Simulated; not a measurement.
The gradient vanishes at this geometry of H2N (point group C2v).

```xyz
3

N      0.0107     0.4254     0.0327
H     -0.8112    -0.1936    -0.0016
H      0.8005    -0.2317    -0.0313
```
Charge 0, spin multiplicity 2.

### Question
Is this stationary point a minimum or a saddle point for frozen-core CCSD(T)/def2-TZVP, unrestricted? Give the evidence from the Hessian.

### Answer
Minimum. Modes (cm⁻¹): 1546, 3334, 3431. At this point <S²> of the reference = 0.76.
